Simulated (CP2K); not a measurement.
# UPBE/DZVP-MOLOPT-SR-GTH (core potential) run of SiCl (SMILES [Si]Cl)

Aim: the vertical doublet–quartet gap of SiCl at UPBE/DZVP-MOLOPT-SR-GTH (core potential), from 2 runs. 

Program for the calculation: CP2K 2026.2.

7 further runs of the same task are left out: 7 that didn't finish.

## (1) The system as given

The species is SiCl (2 atoms), meant as a doublet with charge 0. As SMILES, `[Si]Cl`. The shape is that of a PBE0-D4/def2-TZVP optimisation.

Bond lengths: Si1–Cl2 2.067 Å.

## (2) A single-point energy at UPBE/DZVP-MOLOPT-SR-GTH (core potential)

Input file run.inp:

```
&FORCE_EVAL
  METHOD QS
  &DFT
    BASIS_SET_FILE_NAME BASIS_MOLOPT
    POTENTIAL_FILE_NAME GTH_POTENTIALS
    CHARGE 0
    MULTIPLICITY 2
    UNRESTRICTED_KOHN_SHAM T
    &QS
      METHOD GPW
      EPS_DEFAULT 1.0E-10
    &END
    &MGRID
      CUTOFF 400
      REL_CUTOFF 50
      NGRIDS 4
    &END
    &POISSON
      PERIODIC NONE
      POISSON_SOLVER MULTIPOLE
    &END
    &SCF
      SCF_GUESS ATOMIC
      EPS_SCF 1.0E-05
      MAX_SCF 40
      &OT ON
        MINIMIZER CG
        PRECONDITIONER FULL_ALL
      &END
      &OUTER_SCF
        EPS_SCF 1.0E-05
        MAX_SCF 5
      &END
    &END
    &XC
      &XC_FUNCTIONAL PBE
      &END
    &END
    &PRINT
      &MOMENTS
        PERIODIC F
        REFERENCE COM
        MAX_MOMENT 1
      &END
      &MO_CUBES
        NLUMO 2
        NHOMO -1
        WRITE_CUBE F
      &END
      &HIRSHFELD OFF
      &END
    &END
  &END
  &SUBSYS
    &CELL
      ABC [angstrom] 8.8 7.6 7.9
      PERIODIC NONE
    &END
    &COORD
      Si     0.881810    -0.293660     0.452120
      Cl    -0.881810     0.293660    -0.452120
    &END
    &TOPOLOGY
      &CENTER_COORDINATES
      &END
    &END
    &KIND Si
      BASIS_SET DZVP-MOLOPT-SR-GTH-q4
      POTENTIAL GTH-PBE-q4
    &END
    &KIND Cl
      BASIS_SET DZVP-MOLOPT-SR-GTH-q7
      POTENTIAL GTH-PBE-q7
    &END
  &END
&END
&GLOBAL
  PROJECT_NAME run
  RUN_TYPE ENERGY
  PRINT_LEVEL MEDIUM
&END
```

The run is started by

```sh
$ OMP_NUM_THREADS=1 cp2k.psmp -i run.inp -o run.out
```

Log:

```text
CP2K| version string:                                       CP2K version 2026.2
[...]
 GLOBAL| Method name                                                        CP2K
[...]
 GLOBAL| Run type                                                         ENERGY
[...]
 DFT| Spin unrestricted (spin-polarized) Kohn-Sham calculation               UKS
 DFT| Multiplicity                                                             2
[...]
 DFT| Charge                                                                   0
[...]
 FUNCTIONAL| PBE:
 QS| Method:                                                                 GPW
[...]
 QS| Density cutoff [a.u.]:                                                200.0
[...]
 QS| Relative density cutoff [a.u.]:                                        25.0
[...]
                             - Atoms:                                          2
[...]
                             - Spherical basis functions:                     26
[...]
 Number of electrons:                                                          6
[...]
     1 OT CG       0.15E+00    2.0     0.14304269       -18.2174499919 -1.82E+01
[...]
    22 OT CG       0.36E+00    2.2     0.00000651       -18.8438285940 -6.38E-09
  *** SCF run converged in    22 steps ***
[...]
  Overlap energy of the core charge distribution:               0.00000000059463
  Self energy of the core charge distribution:                -43.97176022550696
  Core Hamiltonian energy:                                      9.86963784820161
  Hartree energy:                                              19.27313590595636
  Exchange-correlation energy:                                 -4.01484212328099
  Total energy:                                               -18.84382859403534
[...]
                     Mulliken Population Analysis
 #  Atom  Element  Kind  Atomic population (alpha,beta) Net charge  Spin moment
       1     Si       1         2.414488     1.459166     0.126346     0.955322
       2     Cl       2         3.585512     3.540834    -0.126346     0.044678
 # Total charge and spin        6.000000     5.000000     0.000000     1.000000
[...]
  Dipole moment [Debye]
    X=  0.6657456E+00 Y= -0.2259915E+00 Z=  0.3471543E+00  Total=      0.7840953
[...]
 HOMO - LUMO gap [eV] :    4.089296
 ENERGY| Total FORCE_EVAL ( QS ) energy [hartree]            -18.843828594035344
[...]
```

It took 3.9 min on 1 thread of Intel Xeon at 2.70GHz, shared host; peak memory 0.64 GiB.

## (3) The quartet, same level

Input file molecule.inp:

```
&FORCE_EVAL
  METHOD Quickstep
  &DFT
    BASIS_SET_FILE_NAME BASIS_MOLOPT
    POTENTIAL_FILE_NAME GTH_POTENTIALS
    CHARGE 0
    MULTIPLICITY 4
    LSD T
    &QS
      METHOD GPW
      EPS_DEFAULT 1.0E-10
    &END QS
    ! real-space grids
    &MGRID
      CUTOFF 400
      REL_CUTOFF 50
      NGRIDS 4
    &END MGRID
    &POISSON
      PERIODIC NONE
      POISSON_SOLVER MULTIPOLE
    &END POISSON
    &SCF
      SCF_GUESS ATOMIC
      EPS_SCF 1.0E-05
      MAX_SCF 40
      &OT ON
        MINIMIZER DIIS
        PRECONDITIONER FULL_ALL
      &END OT
      &OUTER_SCF
        EPS_SCF 1.0E-05
        MAX_SCF 2
      &END OUTER_SCF
    &END SCF
    ! exchange and correlation
    &XC
      &XC_FUNCTIONAL PBE
      &END XC_FUNCTIONAL
    &END XC
    &PRINT
      &MOMENTS
        PERIODIC F
        REFERENCE COM
        MAX_MOMENT 1
      &END MOMENTS
      &MO_CUBES
        NLUMO 2
        NHOMO -1
        WRITE_CUBE F
      &END MO_CUBES
      &HIRSHFELD OFF
      &END HIRSHFELD
    &END PRINT
  &END DFT
  &SUBSYS
    &CELL
      ABC [angstrom] 8.8 7.6 7.9
      PERIODIC NONE
    &END CELL
    &COORD
      SCALED T
      Si   0.60020568   0.46136053   0.55723038
      Cl   0.39979432   0.53863947   0.44276962
    &END COORD
    &KIND Si
      BASIS_SET DZVP-MOLOPT-SR-GTH-q4
      POTENTIAL GTH-PBE-q4
    &END KIND
    &KIND Cl
      BASIS_SET DZVP-MOLOPT-SR-GTH-q7
      POTENTIAL GTH-PBE-q7
    &END KIND
  &END SUBSYS
&END FORCE_EVAL
&GLOBAL
  PROJECT_NAME molecule
  RUN_TYPE ENERGY
  PRINT_LEVEL MEDIUM
&END GLOBAL
```

The run is started by

```sh
$ OMP_NUM_THREADS=1 cp2k.psmp -i molecule.inp > molecule.out 2>&1
```

Log:

```text
CP2K| version string:                                       CP2K version 2026.2
[...]
 GLOBAL| Method name                                                        CP2K
[...]
 GLOBAL| Run type                                                         ENERGY
[...]
 DFT| Spin unrestricted (spin-polarized) Kohn-Sham calculation               UKS
 DFT| Multiplicity                                                             4
[...]
 DFT| Charge                                                                   0
[...]
 FUNCTIONAL| PBE:
 QS| Method:                                                                 GPW
[...]
 QS| Density cutoff [a.u.]:                                                200.0
[...]
 QS| Relative density cutoff [a.u.]:                                        25.0
[...]
                             - Atoms:                                          2
[...]
                             - Spherical basis functions:                     26
[...]
 Number of electrons:                                                          7
[...]
     1 OT DIIS     0.15E+00    2.2     0.19318650       -17.9929999228 -1.80E+01
[...]
    27 OT DIIS     0.15E+00    3.0     0.00000822       -18.7403182052 -4.84E-09
  *** SCF run converged in    27 steps ***
[...]
  Overlap energy of the core charge distribution:               0.00000000059463
  Self energy of the core charge distribution:                -43.97176022550696
  Core Hamiltonian energy:                                      9.87404957159566
  Hartree energy:                                              19.40002378811677
  Exchange-correlation energy:                                 -4.04263134004964
  Total energy:                                               -18.74031820524953
[...]
                     Mulliken Population Analysis
 #  Atom  Element  Kind  Atomic population (alpha,beta) Net charge  Spin moment
       1     Si       1         3.323372     0.610613     0.066015     2.712759
       2     Cl       2         3.676628     3.389387    -0.066015     0.287241
 # Total charge and spin        7.000000     4.000000    -0.000000     3.000000
[...]
  Dipole moment [Debye]
    X=  0.6802872E+00 Y= -0.2296298E+00 Z=  0.3520799E+00  Total=      0.7996754
[...]
 HOMO - LUMO gap [eV] :    2.378861
 ENERGY| Total FORCE_EVAL ( QS ) energy [hartree]            -18.740318205249530
[...]
```

Wall time 69 s (1 thread of Intel Xeon at 2.70GHz, shared host); peak memory 0.64 GiB.

## (4) Summary of results

At UPBE/DZVP-MOLOPT-SR-GTH (core potential):

```
                                        quantity         value
                           doublet: total energy  -18.84383 Eh
                          doublet: dipole moment        0.78 D
     doublet: HOMO energy (highest over α and β)      -3.75 eV
      doublet: LUMO energy (lowest over α and β)      -3.50 eV
                                   doublet: ⟨S²⟩         0.756
                           quartet: total energy  -18.74032 Eh
                          quartet: dipole moment        0.80 D
     quartet: HOMO energy (highest over α and β)      -4.51 eV
                                   quartet: ⟨S²⟩         3.752
vertical energy of the quartet above the doublet      2.817 eV
```

What this shows: At this shape the quartet lies 2.82 eV (65 kcal/mol) above the doublet.
